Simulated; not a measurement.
The input, for the program:

```yaml
crystal:
  periodic: [false, false, false]
  atoms:
    - {symbol: Cl, position_ang: [0.000000, -0.050337, 0.002722]}
    - {symbol: H, position_ang: [0.000000, 0.931989, -1.061111]}
    - {symbol: H, position_ang: [0.000000, 0.838564, 0.965378]}
basis:
  gaussian: {orbitals: 6-31G}
total_charge: 1
correlation: {method: fic_mrcisd_q_relaxed, electrons: outside_noble_gas, active_space: {window: {electrons: 2, orbitals: 8}, states: [{multiplicity: 1, weights: [1, 0.5, 1]}, {multiplicity: 3, weights: [1]}], root: 1}}
scf: {lower_state_search: light}
```

```sh
$ dft run in.yaml --threads 1 --pin off --events-out ev --progress --plain --max-ram 2393MiB
```

The program prints:

```
326 factors; integrals over basis functions are off by at most 1.4e-7 eV
mean field evaluation 1: about -12521.7983 eV, gradient 1.9e1 eV
mean field evaluation 2: about -12521.7992 eV, gradient 1.8e1 eV
mean field evaluation 4: about -12523.0446 eV, gradient 6.6e-1 eV
mean field evaluation 8: about -12523.0474 eV, gradient 1.8e-6 eV
mean field -12523.04742086 eV, -460.2135042903 hartree, gradient 6.3e-7 eV, S^2 0.000000; 0 other end points of the search recorded, 0 dependent functions left out
reference -12523.04742086 eV, -460.2135042903 hartree; 9, 9 occupied and 8, 8 virtual orbitals, 326 factors
state -12522.80451217 eV, -460.2045775606 hartree
state -12515.22624212 eV, -459.9260812729 hartree
state -12513.47307824 eV, -459.8616536887 hartree
contracted CI cycle   1: correlation 0.00000000 eV, 0.0000000000 hartree, residual 1.00e1 eV
contracted CI cycle   2: correlation -1.98001827 eV, -0.0727643292 hartree, residual 2.44e0 eV
contracted CI cycle   3: correlation -2.11484415 eV, -0.0777190890 hartree, residual 7.16e-1 eV
contracted CI cycle   4: correlation -2.12655806 eV, -0.0781495673 hartree, residual 1.76e-1 eV
contracted CI cycle   5: correlation -2.12714388 eV, -0.0781710958 hartree, residual 4.74e-2 eV
contracted CI cycle   6: correlation -2.12718816 eV, -0.0781727229 hartree, residual 1.49e-2 eV
...
state -12522.80451217 eV, -460.2045775606 hartree; corrected -12525.06133894 eV, -460.2875144147 hartree
...
state -12515.22624212 eV, -459.9260812729 hartree; corrected -12517.22626767 eV, -459.9995808561 hartree
...
state -12513.47307824 eV, -459.8616536887 hartree; corrected -12515.60162472 eV, -459.9398763288 hartree
state -12515.87327183 eV, -459.9498591763 hartree
contracted CI cycle   1: correlation 0.00000000 eV, 0.0000000000 hartree, residual 9.10e0 eV
contracted CI cycle   2: correlation -1.55564797 eV, -0.0571690084 hartree, residual 2.38e0 eV
contracted CI cycle   3: correlation -1.68266984 eV, -0.0618369761 hartree, residual 7.18e-1 eV
contracted CI cycle   4: correlation -1.69372411 eV, -0.0622432131 hartree, residual 2.07e-1 eV
contracted CI cycle   5: correlation -1.69464272 eV, -0.0622769712 hartree, residual 5.68e-2 eV
contracted CI cycle   6: correlation -1.69470793 eV, -0.0622793678 hartree, residual 1.86e-2 eV
contracted CI cycle   7: correlation -1.69471775 eV, -0.0622797285 hartree, residual 7.20e-3 eV
contracted CI cycle   8: correlation -1.69471954 eV, -0.0622797943 hartree, residual 3.80e-3 eV
contracted CI cycle   9: correlation -1.69471996 eV, -0.0622798098 hartree, residual 1.57e-3 eV
contracted CI cycle  10: correlation -1.69472002 eV, -0.0622798120 hartree, residual 4.84e-4 eV
state -12515.87327183 eV, -459.9498591763 hartree; corrected -12517.64897358 eV, -460.0151150118 hartree
WARN: 2 active orbitals are nearly empty or full. The corrections depend on them more than the energy does, and are more stable in an active space without them
Total energy: -12517.22626767 eV, -459.9995808561 hartree
```

Before any correction even the lowest state lies above the reference determinant, by 0.24 eV, so the averaged orbitals or the space serve it badly.

Ran on 1 thread of INTEL XEON PLATINUM 8581C, shared host: 4 s wall, 0.2 GiB peak host memory.

Hardware used: one thread of Intel Xeon Platinum 8581C. The machine was shared, and the program was a development build.
